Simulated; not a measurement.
C2H2ClF (`C=C(F)Cl`) at its PBE0-D4/def2-TZVP geometry, where that method's forces vanish. Charge 0, multiplicity 1.

```xyz
6

C     0.1305    0.6118    0.4404
C    -0.0297   -0.4260   -0.3557
F     0.8295   -0.7309   -1.3161
Cl   -1.3323   -1.5305   -0.2956
H     0.9948    1.2495    0.3158
H    -0.5928    0.8262    1.2112
```

Problem. What forces (eV/Å) does ωB97M-V/def2-TZVPP give on these atoms in the Gaussian-basis code of the program? (Best estimate.)

Solution. The calculation gave: 
```
C1   0.019  0.002 -0.013
C2  -0.036  0.298  0.294
F3   0.196 -0.069 -0.218
Cl4 -0.158 -0.140  0.002
H5  -0.066 -0.059  0.000
H6   0.046 -0.032 -0.065
```

Wall times of runs on this molecule (6 atoms): PBE0-D4/def2-TZVPP single point, 3.2 s; PBE0-D4/def2-TZVP vibrational analysis, 73 s. They ran on 2 threads (processor not recorded). The program was a development build.
